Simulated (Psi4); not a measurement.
# CF3 (trifluoromethyl radical) at UCCSD/def2-SVPD

Aim: the vertical ionisation energy of CF3 (trifluoromethyl radical) at UCCSD/def2-SVPD, from 2 runs. 

Program for the calculation: Psi4 1.11.

## (1) Starting point

CF3: 4 atoms, total charge 0, spin state doublet. SMILES: `F[C](F)F`. Geometry: relaxed at PBE0-D4/def2-TZVP.

Bond lengths: F1–C2 1.313 Å, C2–F3 1.313 Å, C2–F4 1.313 Å. Angles: F1–C2–F3 111.4°, F1–C2–F4 111.4°, F3–C2–F4 111.4°.

## (2) The energy at UCCSD/def2-SVPD

cf3.dat reads:

```
memory 1600 mb

molecule {
  0 2
  F
  C 1 1.312738
  F 2 1.31262 1 111.41281
  F 2 1.312721 3 111.39411 1 125.06173
  units angstrom
  symmetry c1
}

set basis def2-SVPD
set reference uhf
set puream true
set e_convergence 1e-09
set d_convergence 1e-08
set scf_type pk
set num_frozen_docc 4
set maxiter 200

energy('ccsd')
```

Command:

```console
$ psi4 -n 1 cf3.dat cf3.out
```

cf3.out:

```text
[...]
  Running in c1 symmetry.
[...]
  Nuclear repulsion =  124.596028103580508
[...]
  Multiplicity = 2
[...]
  Nalpha       = 17
  Nbeta        = 16
[...]
    Number of basis functions: 89
[...]
   @UHF iter   1:  -335.78075443020327   -3.90008e-01   5.48592e-03 ADIIS/DIIS
[...]
   @UHF iter  13:  -335.88023781224211   -4.03588e-12   4.84421e-09 DIIS
[...]
   @S^2 Observed:                7.539915089E-01
[...]
    Orbital Energies [Eh]
    ---------------------
    Alpha Occupied:
       1A    -26.373641     2A    -26.373607     3A    -26.373543
       4A    -11.539016     5A     -1.752287     6A     -1.654509
       7A     -1.654443     8A     -0.994366     9A     -0.866362
      10A     -0.866332    11A     -0.859208    12A     -0.749643
      13A     -0.749613    14A     -0.704644    15A     -0.704613
      16A     -0.683250    17A     -0.486049
    Alpha Virtual:
      18A      0.100262    19A      0.155289    20A      0.155294
      21A      0.169196    22A      0.221391    23A      0.221397
      24A      0.243214    25A      0.243221    26A      0.249923
[...]
  @UHF Final Energy:  -335.88023781224211
   => Energetics <=
    Nuclear Repulsion Energy =            124.5960281035805082
    One-Electron Energy =                -714.9718007991632476
    Two-Electron Energy =                 254.4955348833406390
    Total Energy =                       -335.8802378122421715
  UHF NO Occupations:
  HONO-2 :   15  A 1.9996703
  HONO-1 :   16  A 1.9989897
[...]
 Multipole Moments:
 ------------------------------------------------------------------------------------
     Multipole            Electronic (a.u.)      Nuclear  (a.u.)        Total (a.u.)
 ------------------------------------------------------------------------------------
 L = 1.  Multiply by 2.5417464519 to convert [e a0] to [Debye]
 Dipole X            :          0.0523375            0.1641494            0.2164869
 Dipole Y            :          0.0269151            0.0852969            0.1122121
 Dipole Z            :          0.0185836            0.0581914            0.0767751
 Magnitude           :                                                    0.2556414
[...]
      * MP2 total energy                      = -336.566066318691696
[...]
      * CCSD total energy                     = -336.576914882700578
[...]
```

Wall time 1.8 min (1 thread of AMD EPYC 7R43 (Zen 3), shared host); peak memory 0.62 GiB.

## (3) The singlet cation, same level

job.dat reads:

```
memory 1.6 GB

molecule {
  1 1
  F
  C 1 1.312738
  F 2 1.31262 1 111.41281
  F 2 1.312721 3 111.39411 1 125.06173
  symmetry c1
  no_reorient
  no_com
}

set basis def2-SVPD
set puream true
set e_convergence 1e-09
set d_convergence 1e-08
set scf_type pk
set num_frozen_docc 4

energy("ccsd")
```

Command:

```console
$ psi4 -n 1 job.dat job.out
```

job.out:

```text
[...]
  Running in c1 symmetry.
[...]
  Nuclear repulsion =  124.596028103580508
[...]
  Multiplicity = 1
[...]
  Nalpha       = 16
  Nbeta        = 16
[...]
    Number of basis functions: 89
[...]
   @RHF iter   1:  -335.23945458245157    1.51292e-01   7.56968e-03 ADIIS/DIIS
[...]
   @RHF iter  12:  -335.45121931091478   -3.97904e-13   2.34480e-09 DIIS
[...]
    Orbital Energies [Eh]
    ---------------------
    Doubly Occupied:
       1A    -26.732996     2A    -26.732958     3A    -26.732880
       4A    -11.994899     5A     -2.088216     6A     -1.987974
       7A     -1.987902     8A     -1.306578     9A     -1.197968
      10A     -1.197942    11A     -1.146145    12A     -1.055400
      13A     -1.055374    14A     -1.025929    15A     -1.025891
      16A     -1.016350
[...]
  @RHF Final Energy:  -335.45121931091478
   => Energetics <=
    Nuclear Repulsion Energy =            124.5960281035805082
    One-Electron Energy =                -703.5236914517701052
    Two-Electron Energy =                 243.4764440372748595
    Total Energy =                       -335.4512193109147802
[...]
 Multipole Moments:
 ------------------------------------------------------------------------------------
     Multipole            Electronic (a.u.)      Nuclear  (a.u.)        Total (a.u.)
 ------------------------------------------------------------------------------------
 L = 1.  Multiply by 2.5417464519 to convert [e a0] to [Debye]
 Dipole X            :          0.5163363            0.1641494            0.6804857
 Dipole Y            :          0.2681386            0.0852969            0.3534355
 Dipole Z            :          0.1830598            0.0581914            0.2412512
 Magnitude           :                                                    0.8038530
[...]
      * MP2 total energy                      = -336.163432720744709
[...]
      * CCSD total energy                     = -336.167132007592613
[...]
```

Wall time 44 s (1 thread of AMD EPYC 7R43 (Zen 3), shared host); peak memory 0.62 GiB.

## (4) Outcome

Level: UCCSD/def2-SVPD, 4 core orbitals frozen.

| quantity | value |
| --- | --- |
| doublet CF3: total energy | -336.57691 Eh |
| doublet CF3: HOMO energy (Hartree–Fock orbitals) (highest over α and β) | -13.23 eV |
| doublet CF3: LUMO energy (Hartree–Fock orbitals) (lowest over α and β) | 1.63 eV |
| doublet CF3: correlation energy (4 core orbitals frozen) | -696.7 mEh |
| doublet CF3: ⟨S²⟩ of the reference determinant | 0.754 |
| doublet CF3: T1 diagnostic | 0.023 |
| singlet cation: total energy | -336.16713 Eh |
| singlet cation: HOMO energy (Hartree–Fock orbitals) | -27.66 eV |
| singlet cation: LUMO energy (Hartree–Fock orbitals) | -9.98 eV |
| singlet cation: HOMO–LUMO gap (Hartree–Fock orbitals) | 17.67 eV |
| singlet cation: correlation energy (4 core orbitals frozen) | -715.9 mEh |
| singlet cation: T1 diagnostic | 0.023 |
| vertical ionisation energy (to the singlet cation) | 11.151 eV |

In words: The vertical ionisation energy comes to 11.15 eV (1076 kJ/mol). The T1 diagnostic (singlet cation) of 0.023 is above the customary mark for such species, so a single reference may not serve.
